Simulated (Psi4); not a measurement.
**AlH3O (AlH2(OH)) at PBE/6-311+G(d,p) (sweep point 7)**

What is the vertical ionisation energy of AlH3O (AlH2(OH)) at PBE/6-311+G** (sweep point 7)? 

The calculation is run with Psi4 1.11.

### Step 1. Starting point

AlH3O has 5 atoms, charge 0, and is taken as a singlet. SMILES: `[H][Al]([H])[OH]`. Geometry: a GFN2-xTB relaxation, a rough one for these elements and not checked as a minimum.

Bond lengths: Al1–O4 1.636 Å, Al1–H2 1.532 Å, Al1–H3 1.531 Å, O4–H5 0.949 Å. Angles: Al1–O4–H5 179.6°, H2–Al1–O4 120.0°, H3–Al1–O4 120.0°, H2–Al1–H3 120.0°.

### Step 2. The energy at PBE/6-311+G(d,p) (sweep point 7)

File calc.in:

```
memory 1600 MB

molecule {
  0 1
  Al     0.271770     0.451120    -0.109270
  H      1.798980     0.417230    -0.221380
  H     -0.481020     1.769010    -0.311810
  O     -0.555450    -0.920030     0.226660
  H     -1.034280    -1.717330     0.415800
  symmetry c1
}

set puream true
set scf_type pk
set dft_radial_points 99
set dft_spherical_points 590

energy_value, wavefunction = energy("pbe/6-311+G**", return_wfn=True)
print_variables()
```

Command:

```console
psi4 -i calc.in -o calc.out -n 1
```

calc.out:

```text
[...]
  Running in c1 symmetry.
[...]
  Nuclear repulsion =   53.319648554988760
[...]
  Multiplicity = 1
[...]
  Nalpha       = 12
  Nbeta        = 12
[...]
    Number of basis functions: 70
[...]
   @RKS iter   1:  -318.94829683840140   -1.81593e-01   1.38077e-02 DIIS/ADIIS
[...]
   @RKS iter   9:  -319.28587208863757   -5.18764e-09   3.05342e-07 DIIS
[...]
    Orbital Energies [Eh]
    ---------------------
    Doubly Occupied:
       1A    -55.354516     2A    -18.732695     3A     -3.920382
       4A     -2.528076     5A     -2.521482     6A     -2.518036
       7A     -0.894049     8A     -0.494396     9A     -0.333864
      10A     -0.296843    11A     -0.291128    12A     -0.244523
[...]
  @RKS Final Energy:  -319.28587208863757
   => Energetics <=
    Nuclear Repulsion Energy =             53.3196485549887598
    One-Electron Energy =                -548.9057622973782600
    Two-Electron Energy =                 204.4977874930552559
    DFT Exchange-Correlation Energy =     -28.1975458393033307
    Empirical Dispersion Energy =           0.0000000000000000
    VV10 Nonlocal Energy =                  0.0000000000000000
    Total Energy =                       -319.2858720886375750
[...]
 Multipole Moments:
 ------------------------------------------------------------------------------------
     Multipole            Electronic (a.u.)      Nuclear  (a.u.)        Total (a.u.)
 ------------------------------------------------------------------------------------
 L = 1.  Multiply by 2.5417464519 to convert [e a0] to [Debye]
 Dipole X            :         -0.2975840            0.0632259           -0.2343581
 Dipole Y            :         -0.4931017            0.1018853           -0.3912164
 Dipole Z            :          0.1220652           -0.0305793            0.0914859
 Magnitude           :                                                    0.4651276
[...]
```

Run time: 10 s. Hardware: 1 thread of AMD EPYC 7R43 (Zen 3), shared host; peak memory 0.71 GiB.

### Step 3. The doublet cation

File alh3o.inp:

```
memory 1600 mb

molecule {
  1 2
  Al     0.271770     0.451120    -0.109270
  H      1.798980     0.417230    -0.221380
  H     -0.481020     1.769010    -0.311810
  O     -0.555450    -0.920030     0.226660
  H     -1.034280    -1.717330     0.415800
  symmetry c1
}

set {
  reference            uks
  puream               true
  scf_type             pk
  dft_radial_points    99
  dft_spherical_points 590
  maxiter              150
}

energy_value, wavefunction = energy('pbe/6-311+G**', return_wfn=True)
```

Command:

```console
psi4 -i alh3o.inp -o alh3o.out -n 1
```

alh3o.out:

```text
[...]
  Running in c1 symmetry.
[...]
  Nuclear repulsion =   53.319648554988760
[...]
  Multiplicity = 2
[...]
  Nalpha       = 12
  Nbeta        = 11
[...]
    Number of basis functions: 70
[...]
   @UKS iter   1:  -318.59887671858417    1.67828e-01   1.33202e-02 DIIS/ADIIS
[...]
   @UKS iter  11:  -318.91376061408545   -9.21790e-09   1.64440e-07 DIIS
[...]
   @S^2 Observed:                7.563276268E-01
[...]
    Orbital Energies [Eh]
    ---------------------
    Alpha Occupied:
       1A    -55.645701     2A    -19.022631     3A     -4.210330
       4A     -2.816456     5A     -2.810831     6A     -2.810549
       7A     -1.172343     8A     -0.762973     9A     -0.630616
      10A     -0.589781    11A     -0.555210    12A     -0.548080
    Alpha Virtual:
      13A     -0.288698    14A     -0.243168    15A     -0.198518
      16A     -0.143509    17A     -0.130650    18A     -0.119540
      19A     -0.103870    20A     -0.087608    21A     -0.061913
      22A     -0.019397    23A      0.008552    24A      0.026946
      25A      0.037654    26A      0.044052    27A      0.049169
[...]
  @UKS Final Energy:  -318.91376061408545
   => Energetics <=
    Nuclear Repulsion Energy =             53.3196485549887598
    One-Electron Energy =                -542.1458542709043513
    Two-Electron Energy =                 197.7990783517036562
    DFT Exchange-Correlation Energy =     -27.8866332498735190
    Empirical Dispersion Energy =           0.0000000000000000
    VV10 Nonlocal Energy =                  0.0000000000000000
    Total Energy =                       -318.9137606140854473
[...]
 Multipole Moments:
 ------------------------------------------------------------------------------------
     Multipole            Electronic (a.u.)      Nuclear  (a.u.)        Total (a.u.)
 ------------------------------------------------------------------------------------
 L = 1.  Multiply by 2.5417464519 to convert [e a0] to [Debye]
 Dipole X            :          0.1748317            0.0632259            0.2380576
 Dipole Y            :          0.2886931            0.1018853            0.3905784
 Dipole Z            :         -0.0697617           -0.0305793           -0.1003410
 Magnitude           :                                                    0.4682854
[...]
```

Run time: 17 s. Hardware: 1 thread of AMD EPYC 7R43 (Zen 3), shared host; peak memory 0.72 GiB.

### Step 4. What came out

Level: PBE/6-311+G** (sweep point 7).

| quantity | value |
| --- | --- |
| singlet AlH3O: total energy | -319.28587 Eh |
| singlet AlH3O: dipole moment | 1.18 D |
| singlet AlH3O: HOMO energy | -6.65 eV |
| singlet AlH3O: LUMO energy | -1.58 eV |
| singlet AlH3O: HOMO–LUMO gap | 5.07 eV |
| doublet cation: total energy | -318.91376 Eh |
| doublet cation: HOMO energy (highest over α and β) | -14.90 eV |
| doublet cation: LUMO energy (lowest over α and β) | -13.64 eV |
| doublet cation: ⟨S²⟩ | 0.756 |
| vertical ionisation energy (to the doublet cation) | 10.126 eV |

**Reading.** The vertical ionisation energy comes to 10.13 eV (977 kJ/mol). −ε(HOMO) before ionisation, 6.65 eV, is 3.47 eV below this ionisation energy.
